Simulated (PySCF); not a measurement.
Isomers C4H5F:

A. SMILES FC1=CCC1
B. SMILES [C@H]1(F)C=CC1
C. `C#C[C@H](C)F`

Spectrum 1. ¹H NMR (500 MHz, computed): δ 5.08 (dqd, J = 55.0, 7.4, 3.3 Hz, 1H), 2.50 (dd, J = 6.0, 3.3 Hz, 1H), 1.49 (dd, J = 21.5, 7.4 Hz, 3H). ¹³C{¹H} NMR (computed): δ 85.2 (C, d, J = 24.4 Hz), 82.3 (CH, d, J = 9.1 Hz), 78.8 (CH, d, J = 231.2 Hz), 24.5 (CH3, d, J = 24.5 Hz).

Spectrum 2. ¹H NMR (500 MHz, computed): δ 6.48 (m, 1H), 6.45 (m, 1H), 5.23 (m, 1H), 2.82 (m, 1H), 2.77 (m, 1H). ¹³C{¹H} NMR (computed): δ 148.4 (CH, d, J = 16.9 Hz), 148.3 (CH, d, J = 18.7 Hz), 87.6 (CH, d, J = 279.8 Hz), 42.5 (CH2, d, J = 19.6 Hz).

Spectrum 3. ¹H NMR (500 MHz, computed): δ 4.84 (d of quint, J = 10.0, 1.3 Hz, 1H), 2.73 (m, 2H), 2.04 (m, 2H). ¹³C{¹H} NMR (computed): δ 159.8 (C, d, J = 417.9 Hz), 109.1 (CH, d, J = 7.9 Hz), 34.8 (CH2, d, J = 17.0 Hz), 20.1 (CH2, d, J = 22.9 Hz).

- geometry from PBE0-D3(BJ)/def2-SVP
- B3LYP/pcJ-1 coupling constants (spin–dipole term left out of most H,H and C,H couplings)
- shielding tensors at PBE0/pcSseg-1 (GIAO)
- code: PySCF 2.14
- one averaged value for each set of equivalent atoms, one computed conformer, in vacuum, non-relativistic

Chemical shifts δ = σref − σ; ¹H (σref 31.27) and ¹³C (σref 184.41) vs TMS, all at this level. Multiplet labels drop J under 1 Hz and among equivalent protons, and merge close values. Unscaled 3J(H,H) run several per cent high. One-bond C–F couplings are unscaled and too large by tens of Hz. Shifts are as computed. Against solution values, carbons near 30 ppm lie about +2 ppm off and those near 130 ppm about +5 ppm. Of 1211 compounds with measured shifts, 218 miss one by over three times the rms of a fit or turn the order of signals round; such compounds aren't used in these exercises.

Question: Match each spectrum to its structure.

Answer: 1–C, 2–B, 3–A.

- Spectrum 1 (C): 4 ¹³C signals; δC 85.2 is an alkyne carbon; δC 82.3 is a terminal alkyne carbon.
- Spectrum 2 (B): 4 ¹³C signals; δC 148.4 is an alkene CH; δC 148.3 is an alkene CH.
- Spectrum 3 (A): 4 ¹³C signals; δC 159.8 is a fully substituted alkene carbon; δC 109.1 is an alkene CH.

Wall times with 10 atoms in the input: PBE0/pcSseg-1 NMR shielding (3 runs), 5.3 to 6.4 s each; B3LYP/pcJ-1 indirect spin-spin coupling (3 runs), 12 to 15 s each. They ran on one thread (processor not recorded). Each time covers all that its run computed.
